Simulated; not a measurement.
Potential energy surface of CH₂, triplet: map of symmetric stretch and bend. Scanned: C-H bond length and H-C-H angle.

Level of theory: CCSD(T) on UHF/def2-SVP, frozen core.

Energy in kJ/mol above the lowest grid point; x is the C-H bond length (Å), y the H-C-H angle (°).

```
|*-...:-+%@@|
|*-...:-+%@@|
|*:.  :-=#@@|
|+:   .:=*%@|
|+:   .:-*%@|
|+:   .:-*%@|
|*:.  .:-*%@|
|*-.  .:=*%@|
|%=:..:-=#%@|
|@*=---=*%@@|
|@@#***#%@@@|
|@@@%%%@@@@@|
```
Scale: ten equal steps from 0.0 (start of ' ') to 247.0 (end of '@'), in the order ' .:-=+*#%@'; x runs from 0.920 to 1.46, y from 70.0 (bottom) to 180 (top).

Values above 247 kJ/mol are shown as the top step.

**Question.** Where are the minima of this surface on the grid?

**Answer.** Points that lie below all their neighbours on the grid: x = 1.07, y = 129.92 (0.0 kJ/mol).
